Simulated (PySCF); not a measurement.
PySCF input:

```python
from pyscf import gto, scf, dft

mol = gto.M(
    atom='''
    C     0.00338377    0.10886783    0.55856994
    C    -0.00493192    1.40362732   -0.22443988
    C     0.00154860   -1.23332597   -0.22868881
    H    -0.86721713    0.06866735    1.23737251
    H     0.88297494    0.07298702    1.22592807
    H     0.00802955   -2.13036317    0.42385519
    H     0.88047196    1.44474346   -0.88717900
    H    -0.89911906    1.44035123   -0.87554232
    H    -0.88326491   -1.28787415   -0.87278214
    H     0.87812193   -1.28352684   -0.88429978
    ''',
    basis='def2-tzvpd',
    charge=-1,
    spin=0,
    verbose=4,
)

mf = dft.RKS(mol, xc='m062x').density_fit(auxbasis='def2-universal-jkfit')
mf.grids.level = 4
mf.conv_tol = 1e-9
mf.max_cycle = 100
mf.max_memory = 1500
mf.kernel()
if not mf.converged:
    mf = mf.newton()
    mf.kernel(mf.make_rdm1())
mf.analyze()
```

Question: What final total energy does it print?

Answer: -118.43406 Eh (M06-2X/def2-TZVPD).
